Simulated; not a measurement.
`C/C(F)=C/N` + H₂O → `C/C(F)=C\O` + NH₃  (formal hydrolysis of a C–N bond)

Program: an electronic-structure code. Geometries: PBE0-D4/def2-TZVP. ΔE: electronic, gas phase. CCSD(T)/CBS is the MP2 limit (def2-TZVPP, def2-QZVPP) plus CCSD(T) − MP2 in def2-TZVPP, frozen cores. This one scheme is used for every species. Double bonds are as drawn, so ΔE can hold a change between cis and trans. Functionals use def2-TZVPP. One conformer a species, not always the lowest.

```tsv
level	ΔE (eV)
r2SCAN-D4	0.33
ωB97M-V	0.32
PBE	0.31
r2SCAN	0.32
CCSD/def2-TZVPP	0.33
MP2/def2-QZVPP	0.41
HF/CBS(def2)	0.32
MP2/CBS(def2)	0.43
```

Task: What does CCSD(T)/CBS give? (An estimate is asked.)

Result: the program gave: +0.37 eV. The listed levels differ from it by -0.04, -0.05, -0.06, -0.05, -0.04, 0.04, -0.05, 0.06 eV.

Largest T1 diagnostic among the species: 0.012.

CCSD(T)/CBS has its own doubt, a few kJ/mol and more with outer-core shells, so smaller differences from it don't rank the levels.

Wall-clock times of runs on species here: CCSD(T)/def2-TZVPP single point (4 runs), 0.3 to 80 s each. They ran on 2 to 4 threads of various AMD EPYC, Arm Neoverse and Intel Xeon processors (where recorded). Some shared hosts; development build.
